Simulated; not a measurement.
# One shape, several levels: BNH6 (SMILES [BH3-][NH3+])

We compute a comparison of 6 runs (BHLYP/STO-3G, HSE06/STO-3G, wB97X/STO-3G, RPA@PBE/STO-3G, MP2/STO-3G, CCSDT(Q)/STO-3G) of BNH6. 

The results are computed with an electronic-structure code.

48 further runs of the same task are left out: 2 that didn't finish, 46 set aside as unsound or not needed.

## Step 1: Starting point

BNH6 has 8 atoms, charge 0, and is taken as a singlet. SMILES: `[BH3-][NH3+]`. The H5–B1 distance was set to 1.515 Å, away from the relaxed value.

Bond lengths: B1–N2 1.639 Å, B1–H3 1.212 Å, B1–H4 1.212 Å, N2–H6 1.015 Å, N2–H7 1.015 Å, N2–H8 1.015 Å. Angles: B1–N2–H6 110.9°, B1–N2–H7 110.9°, B1–N2–H8 110.9°, N2–B1–H3 105.3°, N2–B1–H4 105.3°, H6–N2–H7 108.0°, H6–N2–H8 108.0°, H7–N2–H8 108.0°, H3–B1–H4 113.3°.

## Step 2: A single-point energy at BHLYP/STO-3G (run 1)

job.yaml reads:

```yaml
crystal:
  periodic: [false, false, false]
  atoms:
    - {symbol: B, position_ang: [-0.390225, 0.031850, -0.709650]}
    - {symbol: "N", position_ang: [0.007575, -0.474050, 0.797450]}
    - {symbol: H, position_ang: [-0.277125, -0.947350, -1.415250]}
    - {symbol: H, position_ang: [-1.531525, 0.430750, -0.621450]}
    - {symbol: H, position_ang: [0.604400, 1.126600, -1.038400]}
    - {symbol: H, position_ang: [-0.058125, 0.288050, 1.464450]}
    - {symbol: H, position_ang: [0.957675, -0.830250, 0.821050]}
    - {symbol: H, position_ang: [-0.612925, -1.215450, 1.106250]}
basis:
  gaussian:
    orbitals: STO-3G
hamiltonian:
  xc: {name: BHLYP}
accuracy: high
```

On the command line:

```
$ dft run job.yaml --threads 1 --pin off --max-ram 2610MiB --events-out events.jsonl --progress --plain --runs-dir runs
```

Output:

```text
Warning: RAYON_NUM_THREADS=1 ignored (pool sized by the plan → 1); use --threads N
Functional definition: BHLYP
  name "BHLYP"
  parameter a = 0.5
  exchange = (1 - a)*b88_x + a*exact_x
  correlation = lyp_c
276 factors; integrals over basis functions are off by at most 1.3e-8 eV
mean field evaluation 1: about -2232.7311 eV, gradient 1.1e1 eV
mean field evaluation 2: about -2233.2913 eV, gradient 4.4e0 eV
mean field evaluation 4: about -2233.3462 eV, gradient 5.9e-2 eV
mean field evaluation 8: about -2233.3369 eV, gradient 2.8e-4 eV
mean field -2233.33686931 eV, -82.0736161369 hartree, gradient 1.5e-8 eV, S^2 0.000000; 0 other end points of the search recorded, 0 dependent functions left out
reference -2233.33688902 eV, -82.0736168614 hartree; 9, 9 occupied and 7, 7 virtual orbitals, 276 factors
Total energy: -2233.33688902 eV, -82.0736168614 hartree
```

It took 1.1 s on 1 thread of Arm Neoverse V1, shared host; peak memory 0.096 GiB.

## Step 3: A single-point energy at HSE06/STO-3G (run 2)

job.yaml, as its differences from that of step 2:

```diff
@@ -14,4 +14,5 @@
     orbitals: STO-3G
+total_charge: 0
 hamiltonian:
-  xc: {name: BHLYP}
+  xc: hse06
 accuracy: high
```

On the command line:

```
$ dft run job.yaml --threads 1 --pin off --max-ram 2610MiB --events-out events.jsonl --progress --plain --runs-dir runs
```

Output:

```text
Warning: RAYON_NUM_THREADS=1 ignored (pool sized by the plan → 1); use --threads N
Functional definition: HSE06
  name "HSE06"
  parameter a = 0.25
  parameter omega = 0.11/bohr
  exchange = pbe_x - a*pbe_x_sr(omega) + a*exact_x_sr(omega)
  correlation = pbe_c
276 factors; integrals over basis functions are off by at most 1.3e-8 eV
67 factors; integrals over basis functions are off by at most 2.9e-10 eV
mean field evaluation 1: about -2231.3727 eV, gradient 9.9e0 eV
mean field evaluation 2: about -2231.7620 eV, gradient 5.4e0 eV
mean field evaluation 4: about -2231.8422 eV, gradient 5.1e-2 eV
mean field evaluation 8: about -2231.7938 eV, gradient 2.0e-2 eV
mean field evaluation 16: about -2231.7938 eV, gradient 1.1e-8 eV
mean field -2231.79376174 eV, -82.0169079799 hartree, gradient 1.1e-8 eV, S^2 0.000000; 0 other end points of the search recorded, 0 dependent functions left out
reference -2231.79376380 eV, -82.0169080556 hartree; 9, 9 occupied and 7, 7 virtual orbitals, 276 factors
Total energy: -2231.79376380 eV, -82.0169080556 hartree
```

Run time: 1.4 s. Hardware: 1 thread of Arm Neoverse V1, shared host; peak memory 0.096 GiB.

Runs 3 to 5 aren't shown in full; the table further down has their settings and results.

## Step 4: The energy at CCSDT(Q)/STO-3G (run 6)

input.yaml reads:

```yaml
crystal:
  periodic: [false, false, false]
  atoms:
    - {symbol: B, position_ang: [-0.390225, 0.031850, -0.709650]}
    - {symbol: N, position_ang: [0.007575, -0.474050, 0.797450]}
    - {symbol: H, position_ang: [-0.277125, -0.947350, -1.415250]}
    - {symbol: H, position_ang: [-1.531525, 0.430750, -0.621450]}
    - {symbol: H, position_ang: [0.604400, 1.126600, -1.038400]}
    - {symbol: H, position_ang: [-0.058125, 0.288050, 1.464450]}
    - {symbol: H, position_ang: [0.957675, -0.830250, 0.821050]}
    - {symbol: H, position_ang: [-0.612925, -1.215450, 1.106250]}
basis:
  gaussian: {orbitals: STO-3G}
total_charge: 0
correlation: {method: ccsdt_q, frozen_orbitals: {B: 1, H: 0, "N": 1}}
accuracy: high
scf: {omitted_lower_state_checks: [cluster_reference, increment]}
```

On the command line:

```
$ dft run input.yaml --threads 1 --pin off --max-ram 2610MiB --events-out events.jsonl --progress --plain --runs-dir runs
```

Output, cut to the lines that bear on the results:

```text
Warning: RAYON_NUM_THREADS=1 ignored (pool sized by the plan → 1); use --threads N
Functional definition: HF
  name "HF"
[...]
276 factors; integrals over basis functions are off by at most 1.3e-8 eV
[...]
mean field -2218.95750610 eV, -81.5451842856 hartree, gradient 1.4e-8 eV, S^2 0.000000; 0 other end points of the search recorded, 0 dependent functions left out
2 core orbitals not correlated: weight in the atoms' cores, before any rotation towards them, 1.000 or more for the frozen orbitals, at most 0.000 for the correlated occupied ones
reference -2218.95750610 eV, -81.5451842856 hartree; 7, 7 occupied and 7, 7 virtual orbitals, 276 factors
second order -2.90810176 eV of doubles, -0.00000000 eV of singles
cycle   1  -3.59317851 eV  change   -6.9e-1 eV  update   6.4e-2
[...]
cycle  19  -3.99122666 eV  change   5.8e-10 eV  update  3.4e-10
perturbative correction -0.00045124 eV, -0.0000165826 hartree
Total energy: -2222.94918400 eV, -81.6918757428 hartree
Checks for a lower state left out: cluster_reference, increment
```

Run time: 0.63 s. Hardware: 1 thread of Arm Neoverse V1, shared host.

## Step 5: Overview of the runs

| run | level | frozen core orbitals | energy (Eh) | wall time |
| --- | --- | --- | --- | --- |
| 1 | BHLYP/STO-3G | – | -82.073617 | 1.1 s |
| 2 | HSE06/STO-3G | – | -82.016908 | 1.4 s |
| 3 | wB97X/STO-3G | – | -82.111145 | 5.7 s |
| 4 | RPA@PBE/STO-3G | 2 | -81.765992 | 1.7 s |
| 5 | MP2/STO-3G | 2 | -81.652055 | 0.1 s |
| 6 | CCSDT(Q)/STO-3G | 2 | -81.691876 | 0.63 s |

## Step 6: Outcome

| quantity | value |
| --- | --- |
| run 6: total energy | -81.69188 Eh |
| run 6: correlation energy (2 core orbitals frozen) | -146.7 mEh |
| run 6: T1 diagnostic | 0.005 |

In words: Totals of different functionals can't be ranked against each other. In runs 1, 2, 3, 4, 5, 6 the basis is minimal, so the values are rough. All runs together took 11 s, the longest 5.7 s.
